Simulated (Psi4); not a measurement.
# M06-2X/cc-pVQZ-DK (sfX2C, density fitting, sweep point 3) run of SOF2 (thionyl fluoride), part 2 of 2

Psi4 1.11. The steps go on from the part before.

### Step 3. The doublet cation at the same level

The input, f2os.inp:

```
memory 1600 MB

molecule system {
  1 2
  O      1.76198064     0.12585576    -1.92336325
  S     -0.28591556    -0.80540127    -0.46430571
  F     -2.12480805     1.51971775     0.00075589
  F      0.64874298    -0.84017224     2.38691307
  units bohr
  symmetry c1
}

set globals {
  basis cc-pVQZ-DK
  reference uks
  puream true
  scf_type df
  dft_radial_points 99
  dft_spherical_points 590
  maxiter 150
  relativistic x2c
}

e_tot, wfn = energy("m06-2x", return_wfn=True)
```

Run with:

```bash
$ psi4 f2os.inp f2os.out -n 1
```

f2os.out:

```text
Psi4 1.11 release

Relativistic analytic gradients are not implemented yet, re-routing to finite differences.

   => Loading Basis Set <=

    Name: CC-PVQZ-DK
    Role: ORBITAL
    Keyword: BASIS

         ---------------------------------------------------------
                                   SCF
                              UKS Reference
                        1 Threads,   1525 MiB Core
         ---------------------------------------------------------

  ==> Geometry <==

    Molecular point group: c1
    Full point group: C1

    Geometry (in Bohr), charge = 1, multiplicity = 2:

       Center              X                  Y                   Z               Mass
    ------------   -----------------  -----------------  -----------------  -----------------
         O            1.866692889290     0.251804310657    -1.920490544578    15.994914619570
         S           -0.181203310710    -0.679452719343    -0.461433004578    31.972071174400
         F           -2.020095800710     1.645666300657     0.003628595422    18.998403162730
         F            0.753455229290    -0.714223689343     2.389785775422    18.998403162730

  Running in c1 symmetry.

  Rotational constants: A =      0.28509  B =      0.27837  C =      0.16483 [cm^-1]
  Rotational constants: A =   8546.79327  B =   8345.33366  C =   4941.51750 [MHz]
  Nuclear repulsion =  193.929517276310037

  Charge       = 1
  Multiplicity = 2
  Electrons    = 41
  Nalpha       = 21
  Nbeta        = 20

  ==> Algorithm <==

  SCF Algorithm Type is DF.
  DIIS enabled.
  MOM disabled.
  Fractional occupation disabled.
  Guess Type is SAD.
  Energy threshold   = 1.00e-06
  Density threshold  = 1.00e-06
  Integral threshold = 1.00e-12

  ==> Primary Basis <==

  Basis Set: CC-PVQZ-DK
    Blend: CC-PVQZ-DK
    Number of shells: 62
    Number of basis functions: 224
    Number of Cartesian functions: 284
    Spherical Harmonics?: true
    Max angular momentum: 4

  ==> DFT Potential <==

   => LibXC <=

    Version 7.1.2

   => Composite Functional: M06-2X <=

    Deriv               =              1
    GGA                 =           TRUE
    Meta                =           TRUE

    Exchange Hybrid     =           TRUE
    MP2 Hybrid          =          FALSE

   => Exchange Functionals <=

    1.0000   XC_HYB_MGGA_X_M06_2X

   => Exact (HF) Exchange <=

    0.5400               HF

   => Correlation Functionals <=

    1.0000   XC_MGGA_C_M06_2X

   => LibXC Density Thresholds  <==

    XC_MGGA_C_M06_2X:  1.00E-12
    XC_HYB_MGGA_X_M06_2X:  1.00E-15

   => Molecular Quadrature <=

    Radial Scheme          =       TREUTLER
    Pruning Scheme         =           NONE
    Nuclear Scheme         =       TREUTLER

    Blocking Scheme        =         OCTREE
    BS radius alpha        =              1
    Pruning alpha          =              1
    Radial Points          =             99
    Spherical Points       =            590
    Total Points           =         225230
    Total Blocks           =           1700
    Max Points             =            256
    Max Functions          =            222
    Weights Tolerance      =       1.00E-15

   => Loading Basis Set <=

    Name: (CC-PVQZ-DK AUX)
    Role: JKFIT
    Keyword: DF_BASIS_SCF

   => Loading Basis Set <=

    Name: (CC-PVQZ-DK AUX)
    Role: DECON
    Keyword: BASIS_RELATIVISTIC

  ==> Integral Setup <==

  DFHelper Memory: AOs need 0.142 GiB; user supplied 0.142 GiB.
  SCF_SUBTYPE=INCORE selected. In-core MEM_DF algorithm will be used.
  Using in-core AOs.

  ==> MemDFJK: Density-Fitted J/K Matrices <==

    J tasked:                   Yes
    K tasked:                   Yes
    wK tasked:                   No
    Memory [MiB]:               145
    Algorithm:                 Core
    Schwarz Cutoff:           1E-12
    Mask sparsity (%):       2.9416
    Fitting Condition:        1E-10

   => Auxiliary Basis Set <=

  Basis Set: (CC-PVQZ-DK AUX)
    Blend: DEF2-UNIVERSAL-JKFIT
    Number of shells: 113
    Number of basis functions: 359
    Number of Cartesian functions: 434
    Spherical Harmonics?: true
    Max angular momentum: 4

  Cached 33.4% of DFT collocation blocks in 0.840 [GiB].

 OEINTS: Using relativistic (X2C) overlap, kinetic, and potential integrals.
         ------------------------------------------------------------
         Spin-Free X2C Integrals at the One-Electron Level (SFX2C-1e)
         ------------------------------------------------------------

  ==> X2C Options <==

    Computational Basis: CC-PVQZ-DK
    X2C Basis: (CC-PVQZ-DK AUX)
    The X2C Hamiltonian will be computed in the X2C Basis

    Comparing only 224 out of 291 elements of H_Dirac

    The 1-norm of |H_X2C - H_Dirac| is: 134.731729441702

    WARNING: The X2C and Dirac Hamiltonians have substatially different eigenvalues!
             This is probably caused by the recontraction of the basis set.

  Minimum eigenvalue in the overlap matrix is 5.2712966119E-04.
  Reciprocal condition number of the overlap matrix is 9.6698163758E-05.
    Using symmetric orthogonalization.

  ==> Pre-Iterations <==

  SCF Guess: Superposition of Atomic Densities via on-the-fly atomic UHF (no occupation information).

   -------------------------
    Irrep   Nso     Nmo
   -------------------------
     A        224     224
   -------------------------
    Total     224     224
   -------------------------

  ==> Iterations <==

                           Total Energy        Delta E     RMS |[F,P]|

   @DF-UKS iter SAD:  -674.35803205625621   -6.74358e+02   0.00000e+00
   @DF-UKS iter   1:  -673.75620669645241    6.01825e-01   3.27473e-03 ADIIS/DIIS
   @DF-UKS iter   2:  -673.31979099739976    4.36416e-01   5.98563e-03 ADIIS/DIIS
   @DF-UKS iter   3:  -673.97491118397807   -6.55120e-01   8.19376e-04 ADIIS/DIIS
   @DF-UKS iter   4:  -673.98444341588595   -9.53223e-03   5.38501e-04 ADIIS/DIIS
   @DF-UKS iter   5:  -673.98986136206418   -5.41795e-03   1.42652e-04 ADIIS/DIIS
   @DF-UKS iter   6:  -673.99094576725997   -1.08441e-03   9.34336e-05 DIIS
   @DF-UKS iter   7:  -673.99193010107490   -9.84334e-04   4.76971e-05 DIIS
   @DF-UKS iter   8:  -673.99234419995400   -4.14099e-04   1.87286e-05 DIIS
   @DF-UKS iter   9:  -673.99241292142801   -6.87215e-05   6.70718e-06 DIIS
   @DF-UKS iter  10:  -673.99242130477035   -8.38334e-06   1.78160e-06 DIIS
   @DF-UKS iter  11:  -673.99242183689398   -5.32124e-07   7.37016e-07 DIIS
  Energy and wave function converged.

  ==> Post-Iterations <==

   Electrons on quadrature grid:
      Nalpha   =   20.9999994041 ; deviation = -5.959e-07
      Nbeta    =   19.9999993779 ; deviation = -6.221e-07
      Ntotal   =   40.9999987820 ; deviation = -1.218e-06

   @Spin Contamination Metric:   1.284726362E-02
   @S^2 Expected:                7.500000000E-01
   @S^2 Observed:                7.628472636E-01
   @S   Expected:                5.000000000E-01
   @S   Observed:                5.000000000E-01

    Orbital Energies [Eh]
    ---------------------

    Alpha Occupied:

       1A    -90.808496     2A    -25.625583     3A    -25.625500
       4A    -20.076087     5A     -8.880810     6A     -6.752822
       7A     -6.752106     8A     -6.750481     9A     -1.750408
      10A     -1.684976    11A     -1.596644    12A     -1.150456
      13A     -0.989871    14A     -0.978540    15A     -0.951793
      16A     -0.893189    17A     -0.874901    18A     -0.839255
      19A     -0.836549    20A     -0.805405    21A     -0.762616

    Alpha Virtual:

      22A     -0.311319    23A     -0.264251    24A     -0.175063
      25A     -0.055440    26A     -0.021418    27A     -0.021310
      28A     -0.009761    29A      0.056719    30A      0.108056
      31A      0.125949    32A      0.156341    33A      0.162179
      34A      0.243912    35A      0.248198    36A      0.285398
      37A      0.350482    38A      0.358858    39A      0.416598
      40A      0.417919    41A      0.466157    42A      0.496326
      43A      0.574860    44A      0.585523    45A      0.646672
      46A      0.718786    47A      0.719439    48A      0.752933
      49A      0.759465    50A      0.791984    51A      0.800220
      52A      0.815520    53A      0.833380    54A      0.894517
      55A      0.927102    56A      0.965216    57A      1.010085
      58A      1.035656    59A      1.036230    60A      1.149163
      61A      1.197901    62A      1.237094    63A      1.295164
      64A      1.304916    65A      1.403986    66A      1.442743
      67A      1.460029    68A      1.486364    69A      1.582079
      70A      1.644615    71A      1.723267    72A      1.751928
      73A      1.754729    74A      1.835590    75A      1.848865
      76A      1.874094    77A      2.263087    78A      2.263897
      79A      2.440694    80A      2.457800    81A      2.498912
      82A      2.508112    83A      2.520155    84A      2.557287
      85A      2.566298    86A      2.597533    87A      2.601735
      88A      2.629810    89A      2.637729    90A      2.723933
      91A      2.733131    92A      2.735788    93A      2.779272
      94A      2.779341    95A      2.901266    96A      2.927201
      97A      2.976473    98A      2.977853    99A      3.059130
     100A      3.117526   101A      3.129658   102A      3.202482
     103A      3.213794   104A      3.279915   105A      3.299859
     106A      3.347423   107A      3.494266   108A      3.585060
     109A      3.615894   110A      3.668196   111A      3.672414
     112A      3.847837   113A      3.882505   114A      3.902251
     115A      3.906136   116A      3.971834   117A      3.990716
     118A      4.019898   119A      4.028286   120A      4.072479
     121A      4.102207   122A      4.153000   123A      4.179234
     124A      4.299007   125A      4.311804   126A      4.343130
     127A      4.378170   128A      4.442376   129A      4.548110
     130A      4.606445   131A      4.684875   132A      4.770101
     133A      4.781476   134A      4.814225   135A      4.906928
     136A      4.933134   137A      5.033508   138A      5.051535
     139A      5.053253   140A      5.451910   141A      5.467842
     142A      5.487468   143A      5.538206   144A      5.568890
     145A      5.589871   146A      6.277495   147A      6.642948
     148A      7.226138   149A      8.397333   150A      8.397533
     151A      8.438692   152A      8.445878   153A      8.626001
     154A      8.680307   155A      8.834157   156A      8.859509
     157A      8.868538   158A      9.716739   159A      9.760939
     160A     10.338585   161A     10.436547   162A     10.439546
     163A     10.679911   164A     10.697819   165A     10.978871
     166A     10.984883   167A     10.989530   168A     11.003836
     169A     11.006692   170A     11.021675   171A     11.021833
     172A     11.021880   173A     11.022047   174A     11.033617
     175A     11.048642   176A     11.056206   177A     11.072566
     178A     11.105455   179A     11.106899   180A     11.126236
     181A     11.160285   182A     11.168561   183A     11.290384
     184A     11.326696   185A     11.369595   186A     11.487404
     187A     11.511860   188A     11.822438   189A     11.856526
     190A     12.118274   191A     12.158473   192A     12.221085
     193A     12.247295   194A     12.597064   195A     13.198613
     196A     13.209756   197A     14.115069   198A     14.123279
     199A     14.125173   200A     14.127840   201A     14.179202
     202A     14.212756   203A     14.277323   204A     14.317198
     205A     14.508254   206A     14.523589   207A     14.524792
     208A     14.547010   209A     14.750760   210A     14.883922
     211A     15.393907   212A     15.420657   213A     15.453519
     214A     15.464307   215A     15.708778   216A     15.718466
     217A     15.753885   218A     15.768120   219A     15.810696
     220A     15.824698   221A     18.936213   222A     40.648383
     223A     52.080418   224A     52.146483

    Beta Occupied:

       1A    -90.806506     2A    -25.622646     3A    -25.622562
       4A    -20.064546     5A     -8.878646     6A     -6.752013
       7A     -6.751407     8A     -6.746859     9A     -1.739086
      10A     -1.674749    11A     -1.560951    12A     -1.120120
      13A     -0.970205    14A     -0.944548    15A     -0.932208
      16A     -0.866300    17A     -0.861308    18A     -0.834833
      19A     -0.787121    20A     -0.784759

    Beta Virtual:

      21A     -0.522301    22A     -0.293605    23A     -0.233446
      24A     -0.169249    25A     -0.063952    26A     -0.029444
      27A     -0.023758    28A     -0.006120    29A      0.059173
      30A      0.111101    31A      0.138969    32A      0.157760
      33A      0.164982    34A      0.241290    35A      0.248837
      36A      0.284958    37A      0.350676    38A      0.360574
      39A      0.415350    40A      0.416898    41A      0.465348
      42A      0.494974    43A      0.584457    44A      0.590745
      45A      0.651632    46A      0.714406    47A      0.718050
      48A      0.754038    49A      0.761155    50A      0.789969
      51A      0.802713    52A      0.824920    53A      0.834931
      54A      0.896661    55A      0.936730    56A      0.968167
      57A      1.009220    58A      1.033606    59A      1.036762
      60A      1.154206    61A      1.196694    62A      1.245137
      63A      1.297951    64A      1.307404    65A      1.407932
      66A      1.444116    67A      1.460934    68A      1.486753
      69A      1.588019    70A      1.645575    71A      1.723229
      72A      1.750987    73A      1.752815    74A      1.839385
      75A      1.851580    76A      1.873957    77A      2.274899
      78A      2.309699    79A      2.443021    80A      2.459403
      81A      2.498522    82A      2.509216    83A      2.516073
      84A      2.557299    85A      2.575695    86A      2.606279
      87A      2.607834    88A      2.638361    89A      2.653228
      90A      2.734368    91A      2.742080    92A      2.749007
      93A      2.770427    94A      2.781312    95A      2.910783
      96A      2.930822    97A      2.991132    98A      2.991476
      99A      3.075281   100A      3.122825   101A      3.143253
     102A      3.210364   103A      3.215838   104A      3.291813
     105A      3.309442   106A      3.341279   107A      3.499827
     108A      3.598432   109A      3.635298   110A      3.670429
     111A      3.687842   112A      3.855279   113A      3.884092
     114A      3.903639   115A      3.906383   116A      3.977603
     117A      3.991950   118A      4.026528   119A      4.026761
     120A      4.076048   121A      4.112089   122A      4.155536
     123A      4.198855   124A      4.299765   125A      4.316255
     126A      4.345973   127A      4.384399   128A      4.447507
     129A      4.551394   130A      4.609757   131A      4.687814
     132A      4.778241   133A      4.782993   134A      4.815237
     135A      4.909814   136A      4.935463   137A      5.033671
     138A      5.051407   139A      5.055788   140A      5.452509
     141A      5.470739   142A      5.487911   143A      5.540033
     144A      5.567181   145A      5.589435   146A      6.290784
     147A      6.643653   148A      7.236081   149A      8.443997
     150A      8.447337   151A      8.475924   152A      8.493652
     153A      8.656587   154A      8.712590   155A      8.863502
     156A      8.872748   157A      8.893799   158A      9.774808
     159A      9.799117   160A     10.375617   161A     10.553138
     162A     10.554060   163A     10.766049   164A     10.777800
     165A     10.978974   166A     10.985212   167A     10.991150
     168A     11.006791   169A     11.007718   170A     11.020328
     171A     11.020352   172A     11.020515   173A     11.020678
     174A     11.034998   175A     11.054399   176A     11.061147
     177A     11.073227   178A     11.107108   179A     11.109817
     180A     11.128033   181A     11.162962   182A     11.178023
     183A     11.338624   184A     11.363710   185A     11.400405
     186A     11.615652   187A     11.625830   188A     11.897447
     189A     11.940720   190A     12.118782   191A     12.163584
     192A     12.227582   193A     12.252818   194A     12.659794
     195A     13.210069   196A     13.221615   197A     14.116438
     198A     14.125236   199A     14.126911   200A     14.130453
     201A     14.190921   202A     14.223821   203A     14.288222
     204A     14.329493   205A     14.524818   206A     14.539298
     207A     14.539642   208A     14.563730   209A     14.765542
     210A     14.898685   211A     15.402456   212A     15.429783
     213A     15.462531   214A     15.474095   215A     15.726323
     216A     15.733433   217A     15.768055   218A     15.783204
     219A     15.831833   220A     15.847174   221A     18.935595
     222A     40.652930   223A     52.078954   224A     52.145049

    Final Occupation by Irrep:
              A
    DOCC [    20 ]
    SOCC [     1 ]
    NA   [    21 ]
    NB   [    20 ]

  @DF-UKS Final Energy:  -673.99242183689398

   => Energetics <=

    Nuclear Repulsion Energy =            193.9295172763100368
    One-Electron Energy =               -1304.6343392008157025
    Two-Electron Energy =                 462.9160909644160142
    DFT Exchange-Correlation Energy =     -26.2036908768041670
    Empirical Dispersion Energy =           0.0000000000000000
    VV10 Nonlocal Energy =                  0.0000000000000000
    Total Energy =                       -673.9924218368938682

  UHF NO Occupations:
  HONO-2 :   19  A 1.9994895
  HONO-1 :   20  A 1.9948111
  HONO-0 :   21  A 1.0000000
  LUNO+0 :   22  A 0.0051889
  LUNO+1 :   23  A 0.0005105
  LUNO+2 :   24  A 0.0003332
  LUNO+3 :   25  A 0.0001548

Computation Completed

Properties will be evaluated at   0.000000,   0.000000,   0.000000 [a0]

Properties computed using the SCF density matrix

 Multipole Moments:

 ------------------------------------------------------------------------------------
     Multipole            Electronic (a.u.)      Nuclear  (a.u.)        Total (a.u.)
 ------------------------------------------------------------------------------------

 L = 1.  Multiply by 2.5417464519 to convert [e a0] to [Debye]
 Dipole X            :         -0.8157043            0.6345250           -0.1811793
 Dipole Y            :         -0.2219791           -0.4738255           -0.6958047
 Dipole Z            :          0.7281948           -1.2061231           -0.4779283
 Magnitude           :                                                    0.8633571

 ------------------------------------------------------------------------------------

	total time  =         81 seconds =       1.35 minutes

    Psi4 run time: 0:01:20.50
```

Run time: 83 s. Hardware: 1 thread of Intel Xeon 6975P-C (Granite Rapids), shared host; peak memory 1.3 GiB.

### Step 4. Results

What follows sums up all 2 parts.

At M06-2X/cc-pVQZ-DK (sfX2C, density fitting, sweep point 3):

```
                                          quantity          value
                        singlet SOF2: total energy  -674.45775 Eh
                       singlet SOF2: dipole moment         1.81 D
                         singlet SOF2: HOMO energy      -11.20 eV
                         singlet SOF2: LUMO energy       -0.17 eV
                       singlet SOF2: HOMO–LUMO gap       11.04 eV
                      doublet cation: total energy  -673.99242 Eh
doublet cation: HOMO energy (highest over α and β)      -20.75 eV
 doublet cation: LUMO energy (lowest over α and β)      -14.21 eV
                              doublet cation: ⟨S²⟩          0.763
vertical ionisation energy (to the doublet cation)      12.662 eV
```

Removing an electron at fixed nuclei costs 12.66 eV (1222 kJ/mol). The negative HOMO energy of the first species, 11.20 eV, lies 1.46 eV below that difference.
